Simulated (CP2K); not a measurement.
# PM6 run of BNH4 (SMILES BN)

Aim: the energy change on altering one bond length of BNH4 at PM6, from 2 runs. 

The results are computed with CP2K 2026.2.

4 further runs of the same task are left out: 2 that didn't finish, 2 set aside as unsound or not needed.

**1. Starting point**

The species is BNH4 (6 atoms), meant as a singlet with charge 0. As SMILES, `BN`. The coordinates come from a PBE0-D4/def2-TZVP relaxation.

Bond lengths: B1–N2 1.385 Å, B1–H3 1.197 Å, B1–H4 1.197 Å, N2–H5 1.006 Å, N2–H6 1.006 Å. Angles: B1–N2–H5 123.2°, B1–N2–H6 123.2°, N2–B1–H3 119.0°, N2–B1–H4 119.0°, H5–N2–H6 113.5°, H3–B1–H4 122.0°.

**2. A single-point energy at PM6**

Input file molecule.xyz:

```xyz
6

B     -0.128200    -0.679600    -0.025600
N      0.146100     0.677400     0.010800
H      0.225800    -1.368000     0.887500
H     -0.712000    -1.128700    -0.969200
H     -0.121600     1.313700    -0.720800
H      0.632000     1.121400     0.771300
```

Input file qs.inp:

```
&GLOBAL
   PROJECT qs
   RUN_TYPE ENERGY
   PRINT_LEVEL MEDIUM
&END GLOBAL

&FORCE_EVAL
   METHOD QS
   &DFT
      ! Quickstep
      &QS
         METHOD PM6
         EPS_DEFAULT 1.0E-10
         &SE
            &COULOMB
               CUTOFF [angstrom] 50
               RC_RANGE [angstrom] 0
            &END COULOMB
            &EXCHANGE
               CUTOFF [angstrom] 50
               RC_RANGE [angstrom] 0
            &END EXCHANGE
         &END SE
      &END QS
      &POISSON
         PERIODIC NONE
         POISSON_SOLVER ANALYTIC
      &END POISSON
      ! self-consistent field
      &SCF
         SCF_GUESS ATOMIC
         EPS_SCF 1.0E-06
         MAX_SCF 100
         ADDED_MOS 4
         &DIAGONALIZATION
            ALGORITHM STANDARD
         &END DIAGONALIZATION
         &MIXING
            METHOD DIRECT_P_MIXING
            ALPHA 0.4
         &END MIXING
      &END SCF
      &PRINT
         &MOMENTS
            PERIODIC F
            REFERENCE COM
            MAX_MOMENT 1
         &END MOMENTS
         &MO ON
            ENERGIES T
            OCCUPATION_NUMBERS T
            NDIGITS 6
            &EACH
               QS_SCF 0
            &END EACH
            ADD_LAST NUMERIC
         &END MO
         &HIRSHFELD OFF
         &END HIRSHFELD
      &END PRINT
   &END DFT
   &SUBSYS
      ! vacuum box
      &CELL
         ABC 9.3 10.7 9.9
         PERIODIC NONE
      &END CELL
      &TOPOLOGY
         COORD_FILE_NAME molecule.xyz
         COORD_FILE_FORMAT XYZ
         &CENTER_COORDINATES
         &END CENTER_COORDINATES
      &END TOPOLOGY
   &END SUBSYS
&END FORCE_EVAL
```

The run is started by

```sh
OMP_NUM_THREADS=1 cp2k.psmp qs.inp > qs.out
```

What it wrote:

```text
CP2K| version string:                                       CP2K version 2026.2
[...]
 GLOBAL| Method name                                                        CP2K
[...]
 GLOBAL| Run type                                                         ENERGY
[...]
                             - Atoms:                                          6
[...]
                             - Spherical basis functions:                     12
[...]
 Number of electrons:                                                         12
[...]
     1 P_Mix/Diag. 0.40E+00    0.0     0.61560563        -7.2128753619 -7.21E+00
[...]
    14 DIIS/Diag.  0.24E-06    0.0     0.00000094       -10.6520846063 -7.04E-11
  *** SCF run converged in    14 steps ***
  Core-core repulsion energy [eV]:                            403.11325675096532
  Core Hamiltonian energy [eV]:                              -447.61404254462491
  Two-electron integral energy [eV]:                         -490.71435460130851
  Electronic energy [eV]:                                    -692.97121984527917
  Total energy [eV]:                                         -289.85796309431385
  Atomic reference energy [eV]:                               289.29803789016131
  Heat of formation [kcal/mol]:                               -12.91218297567410
[...]
 SE_DIPOLE| Moment [Debye]         -0.42613790      -2.10959631      -0.05652308
 SE_DIPOLE| Derivative [a.u.]       0.00000000       0.00000000       0.00000000
 ENERGY| Total FORCE_EVAL ( QS ) energy [hartree]            -10.652084606291554
[...]
```

Run time: 0.26 s. Hardware: 1 thread of Arm Neoverse V1, shared host.

**3. The distorted shape, same level**

Input file molecule.xyz:

```xyz
6

B     -0.169352    -0.883187    -0.031061
N      0.146100     0.677400     0.010800
H      0.184648    -1.571587     0.882039
H     -0.753152    -1.332287    -0.974661
H     -0.121600     1.313700    -0.720800
H      0.632000     1.121400     0.771300
```

Input file gas.inp:

```
&global
  project_name gas
  run_type ENERGY
  print_level MEDIUM
&end

&force_eval
  method QS
  &dft
    charge 0
    multiplicity 1
    &qs
      method PM6
      eps_default 1.0E-10
      &se
        &coulomb
          cutoff [angstrom] 50
          rc_range [angstrom] 0
        &end
        &exchange
          cutoff [angstrom] 50
          rc_range [angstrom] 0
        &end
      &end
    &end
    &poisson
      periodic NONE
      poisson_solver ANALYTIC
    &end
    &scf
      scf_guess ATOMIC
      eps_scf 1.0E-06
      max_scf 100
      added_mos 4
      &diagonalization
        algorithm STANDARD
      &end
      &mixing
        method DIRECT_P_MIXING
        alpha 0.4
      &end
    &end
    &print
      &moments
        periodic F
        reference COM
        max_moment 1
      &end
      &mo ON
        energies T
        occupation_numbers T
        ndigits 6
        &each
          qs_scf 0
        &end
        add_last NUMERIC
      &end
      &hirshfeld OFF
      &end
    &end
  &end
  &subsys
    &cell
      abc [angstrom] 9.4 10.9 9.9
      periodic NONE
    &end
    &topology
      coord_file_name molecule.xyz
      coord_file_format XYZ
      &center_coordinates
      &end
    &end
  &end
&end
```

The run is started by

```sh
OMP_NUM_THREADS=1 cp2k.psmp -i gas.inp -o gas.out
```

What it wrote:

```text
CP2K| version string:                                       CP2K version 2026.2
[...]
 GLOBAL| Method name                                                        CP2K
[...]
 GLOBAL| Run type                                                         ENERGY
[...]
                             - Atoms:                                          6
[...]
                             - Spherical basis functions:                     12
[...]
 Number of electrons:                                                         12
[...]
     1 P_Mix/Diag. 0.40E+00    0.0     0.63150153        -7.3205265773 -7.32E+00
[...]
    15 DIIS/Diag.  0.91E-07    0.0     0.00000034       -10.6266309842 -1.16E-12
  *** SCF run converged in    15 steps ***
  Core-core repulsion energy [eV]:                            385.62709042566809
  Core Hamiltonian energy [eV]:                              -449.70614408644377
  Two-electron integral energy [eV]:                         -450.17256230676179
  Electronic energy [eV]:                                    -674.79242523982475
  Total energy [eV]:                                         -289.16533481415667
  Atomic reference energy [eV]:                               289.29803789016131
  Heat of formation [kcal/mol]:                                 3.06020587410594
[...]
 SE_DIPOLE| Moment [Debye]         -0.22161321      -1.09802937      -0.02940016
 SE_DIPOLE| Derivative [a.u.]       0.00000000       0.00000000       0.00000000
 ENERGY| Total FORCE_EVAL ( QS ) energy [hartree]            -10.626630984241006
[...]
```

It took 0.26 s on 1 thread of Arm Neoverse V1, shared host.

**4. Outcome**

Level: PM6.

| quantity | value |
| --- | --- |
| first shape: total energy | -10.65208 Eh |
| first shape: dipole moment | 2.15 D |
| first shape: HOMO energy | -10.89 eV |
| first shape: LUMO energy | 1.28 eV |
| first shape: HOMO–LUMO gap | 12.16 eV |
| first shape: heat of formation | -12.9 kcal/mol |
| distorted shape: total energy | -10.62663 Eh |
| distorted shape: dipole moment | 1.12 D |
| distorted shape: HOMO energy | -9.97 eV |
| distorted shape: LUMO energy | 0.86 eV |
| distorted shape: HOMO–LUMO gap | 10.83 eV |
| distorted shape: heat of formation | 3.1 kcal/mol |
| energy change with the B1–N2 bond stretched from 1.385 to 1.593 Å | 0.693 eV |

In words: With the B1–N2 bond stretched from 1.385 to 1.593 Å the energy rises by 0.69 eV (16.0 kcal/mol). The first shape isn't relaxed at this level, so the change isn't measured from a minimum.
